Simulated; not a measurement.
Input file:

```yaml
crystal:
  periodic: [false, false, false]
  atoms:
    - {symbol: C, position_ang: [-2.132787, 0.000000, 0.000000]}
    - {symbol: H, position_ang: [-2.495992, 1.027301, 0.000000]}
    - {symbol: H, position_ang: [-2.495992, -0.513650, 0.889668]}
    - {symbol: H, position_ang: [-2.495992, -0.513650, -0.889669]}
    - {symbol: H, position_ang: [-0.595787, 0.000000, 0.000000]}
    - {symbol: N, position_ang: [1.833297, 0.000000, 0.000000]}
    - {symbol: C, position_ang: [0.673213, 0.000000, 0.000000]}
basis:
  gaussian: {orbitals: cc-pVDZ}
magnetization: {spin_polarized: false, initial_magnetization: 1}
correlation: {method: bccd_t, electrons: outside_noble_gas}
```

```sh
$ dft run in.yaml --threads 1 --pin off --events-out ev --progress --plain --max-ram 3968MiB --backend cpu
```

**Question.** Roughly how long does this take on 1 thread of AMD EPYC 7R13, shared host, and how much host memory?

**Answer.** 4.6 s wall and 0.32 GiB.

```
577 factors; integrals over basis functions are off by at most 1.4e-3 eV
mean field evaluation 1: about -3600.0768 eV, gradient 2.8e1 eV
mean field evaluation 2: about -3600.0793 eV, gradient 2.8e1 eV
mean field evaluation 4: about -3602.6713 eV, gradient 4.1e0 eV
mean field evaluation 8: about -3602.7931 eV, gradient 1.1e-1 eV
mean field evaluation 16: about -3602.7791 eV, gradient 1.4e0 eV
mean field evaluation 32: about -3598.7041 eV, gradient 3.5e-3 eV
mean field -3602.79311552 eV, -132.4002049346 hartree, gradient 1.7e-6 eV, S^2 0.750000; 0 other end points of the search recorded, 0 dependent functions left out
mean field evaluation 64: about -3602.9827 eV, gradient 2.4e-4 eV
3 core orbitals not correlated: weight in the atoms' cores, before any rotation towards them, 1.000 or more for the frozen orbitals, at most 0.000 for the correlated occupied ones
reference -3602.79311552 eV, -132.4002049346 hartree; 9, 8 occupied and 50, 51 virtual orbitals, 577 factors
second order -11.62001176 eV of doubles, -0.07230385 eV of singles
cycle   1  -11.99554791 eV  change   -3.0e-1 eV  update   9.6e-2
cycle   2  -12.40401640 eV  change   -4.1e-1 eV  update   3.4e-2
cycle   3  -12.50949594 eV  change   -1.1e-1 eV  update   2.1e-2
cycle   4  -12.51900131 eV  change   -9.5e-3 eV  update   1.0e-2
cycle   5  -12.51556152 eV  change    3.4e-3 eV  update   5.7e-3
cycle   6  -12.51287536 eV  change    2.7e-3 eV  update   2.3e-3
cycle   7  -12.51166323 eV  change    1.2e-3 eV  update   1.0e-3
cycle   8  -12.51138233 eV  change    2.8e-4 eV  update   4.6e-4
cycle   9  -12.51124818 eV  change    1.3e-4 eV  update   1.6e-4
cycle  10  -12.51115540 eV  change    9.3e-5 eV  update   7.8e-5
cycle  11  -12.51118426 eV  change   -2.9e-5 eV  update   4.6e-5
cycle  12  -12.51118446 eV  change   -2.0e-7 eV  update   1.9e-5
cycle  13  -12.51120193 eV  change   -1.7e-5 eV  update   8.9e-6
perturbative correction -0.48530479 eV, -0.0178346220 hartree
Total energy: -3615.78962225 eV, -132.8778177473 hartree
```

For the same geometry and basis UCCSDT(Q) lies 67.3 meV lower.
